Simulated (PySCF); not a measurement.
Gas-phase reaction: 3 (CH3)3SiF + 3 CHF2 ⇌ 3 CH3SiF3 + 2 C3H6 (cyclic) + 3 CH3

Method: PySCF energies plus ideal-gas RRHO corrections (1 bar). † marks an energy on the PBE0/def2-TZVP geometry and frequencies; other levels use their own. Open shells (unrestricted): CHF2 (multiplicity 2), CH3 (multiplicity 2); the rest are closed-shell singlets. CHF2: computed as isolated molecules; such fragments, hydroxides, amides, oligomers or adducts are transient or little studied in the gas.

PBE/def2-SVP gives ΔH°(298 K) = -577 kJ.

Task: What do BLYP/def2-TZVP†, ωB97X-V/def2-TZVP†, PBE0/def2-SVP† give?

Result: BLYP/def2-TZVP†: -773 kJ; ωB97X-V/def2-TZVP†: -760 kJ; PBE0/def2-SVP†: -606 kJ. For scale, ΔH°(298 K) is -577 kJ at this level, -787 kJ at ωB97M-V/def2-TZVP†, and runs from -906 to -577 kJ over the 18 levels computed († marks an energy on the PBE0/def2-TZVP geometry).
